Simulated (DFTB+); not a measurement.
# triplet C5H8: levels of theory compared

Wanted: a comparison of 3 runs (DFTB2, DFTB2-D4, DFTB3-D3(BJ)) of triplet C5H8. 

The results are computed with DFTB+ 25.1.

6 further runs of the same task are left out: 6 set aside as unsound or not needed.

**1. Starting point**

C5H8: 13 atoms, total charge 0, spin state triplet. As SMILES of the parent species, `C=CCC=C`. Geometry: relaxed at GFN2-xTB. This is one conformer, not always the lowest. That shape belongs to the parent species and isn't relaxed for this state.

Bond lengths: C1–C2 1.319 Å, C2–C3 1.500 Å, C3–C4 1.499 Å, C4–C5 1.319 Å, C1–H6 1.078 Å, C1–H7 1.077 Å, C2–H8 1.082 Å, C3–H9 1.093 Å, C3–H10 1.093 Å, C4–H11 1.082 Å, C5–H12 1.078 Å, C5–H13 1.077 Å. Some angles: C1–C2–C3 124.6°, C2–C3–C4 110.1°, C3–C4–C5 124.5°, C1–C2–H8 120.5°, C3–C2–H8 114.9°, C2–C1–H6 121.7°, C2–C1–H7 122.1°, C2–C3–H9 109.5°, C2–C3–H10 109.5°, C4–C3–H9 109.6°.

**2. Energy and gradient at DFTB2 (run 1)**

The input, mol.xyz:

```xyz
13

C     -0.906290     1.599370    -1.456390
C      0.033190     0.869740    -0.885910
C     -0.163690    -0.529690    -0.383450
C      0.054360    -0.579240     1.099200
C      1.008250    -1.271090     1.692140
H     -1.901840     1.217590    -1.615080
H     -0.721900     2.603810    -1.797240
H      1.025800     1.273180    -0.733350
H     -1.179730    -0.860330    -0.615570
H      0.544730    -1.198740    -0.878890
H     -0.630350     0.023410     1.681230
H      1.703780    -1.874920     1.131590
H      1.133690    -1.273090     2.761710
```

The input, dftb_in.hsd:

```
# DFTB2 energy and gradient
Geometry = xyzFormat {
  <<< "mol.xyz"
}
Hamiltonian = DFTB {
  SCC = Yes
  SlaterKosterFiles = Type2FileNames {
    Prefix = "slakos/"
    Separator = ""
    Suffix = ".spl"
    LowerCaseTypeName = Yes
  }
  MaxAngularMomentum {
    C = "p"
    H = "s"
  }
  Charge = 0
  SCCTolerance = 1e-08
  MaxSCCIterations = 300
  Filling = Fermi {
    Temperature [K] = 300
  }
  SpinPolarisation = Colinear {
    UnpairedElectrons = 2
  }
  SpinConstants {
    ShellResolvedSpin = No
    C = -0.023
    H = -0.072
  }
}
Analysis {
  PrintForces = Yes
}
Options {
  WriteResultsTag = Yes
}
InputVersion = 25.1
```

The run is started by

```console
$ dftb+ > dftb.out
```

What it wrote:

```text
|  DFTB+ development version (commit: a23bfb2)

Reading input file 'dftb_in.hsd'
Parser version: 14

--------------------------------------------------------------------------------
Reading SK-files:
./slakos/cc.spl
./slakos/ch.spl
./slakos/hh.spl
Done.

Processed input in HSD format written to 'dftb_pin.hsd'

Starting initialization...
--------------------------------------------------------------------------------
OpenMP threads:              1
Chosen random seed:          124299237
Current stacksize:           unlimited
Mode:                        Static calculation
Self consistent charges:     Yes
SCC-tolerance:                 0.100000E-07
Max. scc iterations:                    300
Shell resolved Hubbard:      No
Spin polarisation:           Yes
Nr. of up electrons:            15.000000
Nr. of down electrons:          13.000000
Periodic boundaries:         No
Electronic solver:           Relatively robust
Mixer:                       Broyden mixer
Mixing parameter:                  0.200000
Nr. of chrg. vec. in memory:            300
Max. SCC-cycles:                        300
Electronic temperature:              0.950045E-03 H      0.258520E-01 eV
Initial charges:             Set automatically (system chrg:   0.000E+00)
Included shells:             C:  s, p
                             H:  s
Spin coupling constants:     C   1(s)-1(s):  -0.230000E-01
                             C   1(s)-2(p):  -0.230000E-01
                             C   2(p)-1(s):  -0.230000E-01
                             C   2(p)-2(p):  -0.230000E-01
                             H   1(s)-1(s):  -0.720000E-01
Extra options:
                             Mulliken analysis
                             Force calculation
Force type                   original

--------------------------------------------------------------------------------

***  Geometry step: 0

 iSCC Total electronic   Diff electronic      SCC error
    1   -0.11634936E+02    0.00000000E+00    0.68548502E+00
    2   -0.11640221E+02   -0.11634936E+02    0.83695986E-01
    3   -0.11640779E+02   -0.52852591E-02    0.76193373E-01
    4   -0.11588925E+02   -0.55754029E-03    0.20038404E+00
    5   -0.11641997E+02    0.51853647E-01    0.14623288E-01
    6   -0.11641995E+02   -0.53072028E-01    0.13046515E-01
    7   -0.11642090E+02    0.18019787E-05    0.31116948E-02
    8   -0.11642089E+02   -0.94375625E-04    0.30164705E-02
    9   -0.11642081E+02    0.32441211E-06    0.43531179E-02
   10   -0.11642080E+02    0.81140837E-05    0.45409820E-02
   11   -0.11642091E+02    0.12200567E-05    0.23524727E-02
   12   -0.11642093E+02   -0.10896861E-04    0.16446079E-02
   13   -0.11642095E+02   -0.22590572E-05    0.32845289E-03
   14   -0.11642095E+02   -0.18105641E-05    0.16410212E-03
   15   -0.11642095E+02   -0.61306707E-07    0.22249573E-04
   16   -0.11642095E+02   -0.31803589E-07    0.69252333E-05
   17   -0.11642095E+02   -0.71900885E-09    0.53328578E-05
   18   -0.11642095E+02   -0.27389646E-10    0.99480918E-06
   19   -0.11642095E+02   -0.25236702E-10    0.75445603E-06
   20   -0.11642095E+02   -0.54347638E-10    0.19622447E-06
   21   -0.11642095E+02   -0.61174177E-10    0.25665274E-07
   22   -0.11642095E+02   -0.10059509E-10    0.42519595E-08

Total Energy:                      -11.3448686523 H         -308.7096 eV
Extrapolated to 0K:                -11.3449732426 H         -308.7124 eV
Total Mermin free energy:          -11.3450778330 H         -308.7153 eV
Force related energy:              -11.3450778330 H         -308.7153 eV

--------------------------------------------------------------------------------
--------------------------------------------------------------------------------
SCC                                    +       0.02 ( 90.1%)       0.04 ( 94.6%)
--------------------------------------------------------------------------------
Missing                                +       0.00 (  9.9%)       0.00 (  5.4%)
Total                                  =       0.02 (100.0%)       0.04 (100.0%)
--------------------------------------------------------------------------------
```

detailed.out:

```text
Fermi distribution function

Calculation with static geometry

********************************************************************************
 iSCC Total electronic   Diff electronic      SCC error
   22   -0.11642095E+02   -0.10059509E-10    0.42519595E-08
********************************************************************************

 Total charge:    -0.00000000

 Atomic gross charges (e)
 Atom           Charge
    1      -0.19679537
    2      -0.08042476
    3      -0.05012747
    4      -0.08047450
    5      -0.19646330
    6       0.07904096
    7       0.08195588
    8       0.07469633
    9       0.06660443
   10       0.06651396
   11       0.07477159
   12       0.07894133
   13       0.08176092

Nr. of electrons (up):     15.00000000
Atom populations (up)
 Atom       Population
    1       2.38768689
    2       2.27664353
    3       2.01552837
    4       2.27741711
    5       2.38867246
    6       0.44667392
    7       0.44605434
    8       0.45274426
    9       0.48158907
   10       0.48159056
[... 127 lines left out ...]
Band energy:                        -5.8109445867 H         -158.1238 eV
[... 7 lines left out ...]
Band energy:                        -5.3365892118 H         -145.2160 eV
[... 5 lines left out ...]
Energy H0:                         -11.6348240009 H         -316.5997 eV
Energy SCC:                          0.0058181924 H            0.1583 eV
Energy SPIN:                        -0.0130892360 H           -0.3562 eV
Total Electronic energy:           -11.6420950445 H         -316.7975 eV
Repulsive energy:                    0.2972263922 H            8.0879 eV
Total energy:                      -11.3448686523 H         -308.7096 eV
Extrapolated to 0:                 -11.3449732426 H         -308.7124 eV
Total Mermin free energy:          -11.3450778330 H         -308.7153 eV
Force related energy:              -11.3450778330 H         -308.7153 eV

Non-constrained calculation

SCC converged

Total Forces
    1     -0.106373149155      0.079373235492     -0.057716211490
    2      0.106516818658     -0.101170448880      0.073141683750
    3      0.002974464308      0.010204430078      0.007138618978
[... 9 lines of this table left out ...]
   13     -0.000554962986     -0.000213618083      0.011503155330

Maximal derivative component:        0.113171E+00 au

Dipole moment:   -0.02592296   -0.08400169   -0.06079406 au
Dipole moment:   -0.06588961   -0.21351101   -0.15452311 Debye
```

Run time: 0.08 s. Hardware: 1 thread of Intel Xeon Platinum 8488C (Sapphire Rapids), shared host.

**3. Energy and forces at DFTB2-D4 (run 2)**

The input, geo.gen:

```
13 C
C H
   1  1     -0.906290      1.599370     -1.456390
   2  1      0.033190      0.869740     -0.885910
   3  1     -0.163690     -0.529690     -0.383450
   4  1      0.054360     -0.579240      1.099200
   5  1      1.008250     -1.271090      1.692140
   6  2     -1.901840      1.217590     -1.615080
   7  2     -0.721900      2.603810     -1.797240
   8  2      1.025800      1.273180     -0.733350
   9  2     -1.179730     -0.860330     -0.615570
  10  2      0.544730     -1.198740     -0.878890
  11  2     -0.630350      0.023410      1.681230
  12  2      1.703780     -1.874920      1.131590
  13  2      1.133690     -1.273090      2.761710
```

The input, dftb_in.hsd:

```
Geometry = GenFormat {
  <<< "geo.gen"
}
Hamiltonian = DFTB {
  SCC = Yes
  SlaterKosterFiles = Type2FileNames {
    Prefix = "slakos/"
    Separator = ""
    Suffix = ".spl"
    LowerCaseTypeName = Yes
  }
  MaxAngularMomentum = {
    C = "p"
    H = "s"
  }
  SCCTolerance = 1e-08
  MaxSCCIterations = 300
  Filling = Fermi {
    Temperature [Kelvin] = 300
  }
  SpinPolarisation = Colinear {
    UnpairedElectrons = 2
  }
  SpinConstants = {
    ShellResolvedSpin = No
    C = -0.023
    H = -0.072
  }
  Dispersion = DftD4 {
    s6 = 1.0
    s8 = 1.2916225
    s9 = 0.0
    a1 = 0.5965326
    a2 = 4.8778602
  }
}
Analysis = {
  PrintForces = Yes
}
Options = {
  WriteResultsTag = Yes
}
ParserOptions = {
  ParserVersion = 14
}
```

The run is started by

```console
$ dftb+ > output.log
```

What it wrote:

```text
|  DFTB+ development version (commit: a23bfb2)

Reading input file 'dftb_in.hsd'
Parser version: 14

--------------------------------------------------------------------------------
Reading SK-files:
./slakos/cc.spl
./slakos/ch.spl
./slakos/hh.spl
Done.

Processed input in HSD format written to 'dftb_pin.hsd'

Starting initialization...
--------------------------------------------------------------------------------
OpenMP threads:              1
Chosen random seed:          124299584
Current stacksize:           unlimited
Mode:                        Static calculation
Self consistent charges:     Yes
SCC-tolerance:                 0.100000E-07
Max. scc iterations:                    300
Shell resolved Hubbard:      No
Spin polarisation:           Yes
Nr. of up electrons:            15.000000
Nr. of down electrons:          13.000000
Periodic boundaries:         No
Electronic solver:           Relatively robust
Mixer:                       Broyden mixer
Mixing parameter:                  0.200000
Nr. of chrg. vec. in memory:            300
Max. SCC-cycles:                        300
Electronic temperature:              0.950045E-03 H      0.258520E-01 eV
Initial charges:             Set automatically (system chrg:   0.000E+00)
Included shells:             C:  s, p
                             H:  s
Using DFT-D4 dispersion corrections
Spin coupling constants:     C   1(s)-1(s):  -0.230000E-01
                             C   1(s)-2(p):  -0.230000E-01
                             C   2(p)-1(s):  -0.230000E-01
                             C   2(p)-2(p):  -0.230000E-01
                             H   1(s)-1(s):  -0.720000E-01
Extra options:
                             Mulliken analysis
                             Force calculation
Force type                   original

--------------------------------------------------------------------------------

***  Geometry step: 0

 iSCC Total electronic   Diff electronic      SCC error
    1   -0.11634936E+02    0.00000000E+00    0.68548502E+00
    2   -0.11640221E+02   -0.11634936E+02    0.83695986E-01
    3   -0.11640779E+02   -0.52852591E-02    0.76193373E-01
    4   -0.11588925E+02   -0.55754029E-03    0.20038404E+00
    5   -0.11641997E+02    0.51853647E-01    0.14623288E-01
    6   -0.11641995E+02   -0.53072028E-01    0.13046515E-01
    7   -0.11642090E+02    0.18019787E-05    0.31116948E-02
    8   -0.11642089E+02   -0.94375625E-04    0.30164705E-02
    9   -0.11642081E+02    0.32441211E-06    0.43531179E-02
   10   -0.11642080E+02    0.81140837E-05    0.45409820E-02
   11   -0.11642091E+02    0.12200567E-05    0.23524727E-02
   12   -0.11642093E+02   -0.10896861E-04    0.16446079E-02
   13   -0.11642095E+02   -0.22590572E-05    0.32845289E-03
   14   -0.11642095E+02   -0.18105641E-05    0.16410212E-03
   15   -0.11642095E+02   -0.61306707E-07    0.22249573E-04
   16   -0.11642095E+02   -0.31803589E-07    0.69252333E-05
   17   -0.11642095E+02   -0.71900885E-09    0.53328578E-05
   18   -0.11642095E+02   -0.27389646E-10    0.99480918E-06
   19   -0.11642095E+02   -0.25236702E-10    0.75445603E-06
   20   -0.11642095E+02   -0.54347638E-10    0.19622447E-06
   21   -0.11642095E+02   -0.61174177E-10    0.25665274E-07
   22   -0.11642095E+02   -0.10059509E-10    0.42519595E-08

Total Energy:                      -11.3488007199 H         -308.8166 eV
Extrapolated to 0K:                -11.3489053103 H         -308.8194 eV
Total Mermin free energy:          -11.3490099007 H         -308.8223 eV
Force related energy:              -11.3490099007 H         -308.8223 eV

--------------------------------------------------------------------------------
--------------------------------------------------------------------------------
SCC                                    +       0.02 ( 89.6%)       0.04 ( 95.0%)
--------------------------------------------------------------------------------
Missing                                +       0.00 ( 10.4%)       0.00 (  5.0%)
Total                                  =       0.02 (100.0%)       0.04 (100.0%)
--------------------------------------------------------------------------------
```

detailed.out:

```text
Fermi distribution function

Calculation with static geometry

********************************************************************************
 iSCC Total electronic   Diff electronic      SCC error
   22   -0.11642095E+02   -0.10059509E-10    0.42519595E-08
********************************************************************************

 Total charge:    -0.00000000

 Atomic gross charges (e)
 Atom           Charge
    1      -0.19679537
    2      -0.08042476
    3      -0.05012747
    4      -0.08047450
    5      -0.19646330
    6       0.07904096
    7       0.08195588
    8       0.07469633
    9       0.06660443
   10       0.06651396
   11       0.07477159
   12       0.07894133
   13       0.08176092

Nr. of electrons (up):     15.00000000
Atom populations (up)
 Atom       Population
    1       2.38768689
    2       2.27664353
    3       2.01552837
    4       2.27741711
    5       2.38867246
    6       0.44667392
    7       0.44605434
    8       0.45274426
    9       0.48158907
   10       0.48159056
[... 127 lines left out ...]
Band energy:                        -5.8109445867 H         -158.1238 eV
[... 7 lines left out ...]
Band energy:                        -5.3365892118 H         -145.2160 eV
[... 5 lines left out ...]
Energy H0:                         -11.6348240009 H         -316.5997 eV
Energy SCC:                          0.0058181924 H            0.1583 eV
Energy SPIN:                        -0.0130892360 H           -0.3562 eV
Total Electronic energy:           -11.6420950445 H         -316.7975 eV
Repulsive energy:                    0.2972263922 H            8.0879 eV
Dispersion energy:                  -0.0039320676 H           -0.1070 eV
Total energy:                      -11.3488007199 H         -308.8166 eV
Extrapolated to 0:                 -11.3489053103 H         -308.8194 eV
Total Mermin free energy:          -11.3490099007 H         -308.8223 eV
Force related energy:              -11.3490099007 H         -308.8223 eV

Non-constrained calculation

SCC converged

Total Forces
    1     -0.106322443939      0.079288878735     -0.057634580811
    2      0.106517049047     -0.101216151046      0.073193079459
    3      0.002986265430      0.010242677126      0.007166371251
[... 9 lines of this table left out ...]
   13     -0.000565985497     -0.000201163772      0.011477807331

Maximal derivative component:        0.113175E+00 au

Dipole moment:   -0.02592296   -0.08400169   -0.06079406 au
Dipole moment:   -0.06588961   -0.21351101   -0.15452311 Debye
```

Run time: 0.08 s. Hardware: 1 thread of Intel Xeon Platinum 8488C (Sapphire Rapids), shared host.

(Continued in part 2 of 2.)
